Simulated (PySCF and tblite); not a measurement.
Values are calculated unless marked as measured or tabulated.
C₃H₇F, numbered as in [CH3:1][CH2:2][CH2:3][F:4].

Geometries PBE0-D3(BJ)/def2-SVP; weights from CAM-B3LYP-D3(BJ)/def2-TZVP (IEF-PCM, chloroform) energies and GFN2-xTB thermal corrections, with symmetry numbers and mirror pairs. Conformers within 3 kcal/mol (GFN2-xTB free energy) were kept, 8 at most. GIAO shieldings: wB97X-D/pcSseg-1 (IEF-PCM, chloroform). Shifts are against TMS (¹H), TMS (¹³C), CFCl3 (¹⁹F) at the same level. Programs: PySCF with density fitting and tblite.

Torsions listed: C1–C2–C3–F4. Of a mirror pair one member is shown.

```json
{"conformer": "1", "shape": "-60°", "symmetry": "C1 (pair)", "E(GFN2) kcal/mol": "0.28", "E(DFT) kcal/mol": "0.00"}
{"conformer": "2", "shape": "180°", "symmetry": "Cs", "E(GFN2) kcal/mol": "0.00", "E(DFT) kcal/mol": "0.16"}
```

Question: How much do the weights at 298.15 K and the averaged shift of F4 depend on how the conformers are weighted?

Answer: 
| weighting | 1 (%) | 2 (%) | δ (ppm) | rms dipole (D) |
| --- | --- | --- | --- | --- |
| DFT energy with thermal terms, symmetry and mirror images (full scheme) | 71 | 29 | -239.6 | 2.15 |
| DFT energy with symmetry and mirror images | 72 | 28 | -239.8 | 2.15 |
| bare DFT energy | 57 | 43 | -238.1 | 2.16 |
| GFN2-xTB energy with symmetry and mirror images | 56 | 44 | -238.0 | 2.16 |
| GFN2-xTB free energy | 54 | 46 | -237.8 | 2.16 |
| leading conformer alone | 100 | 0 | -242.8 | 2.14 |
| equal weights | 50 | 50 | -237.4 | 2.17 |

The largest departure from the full scheme, 3.1 ppm, comes with: leading conformer alone.

Unscaled ¹⁹F shifts at such levels can be off by tens of ppm; differences between conformers or isomers are more reliable.

The run behind this (11 atoms in its input) took 73 s (wall time) on one thread of Arm Neoverse V1. The host was shared, so the time is rough.
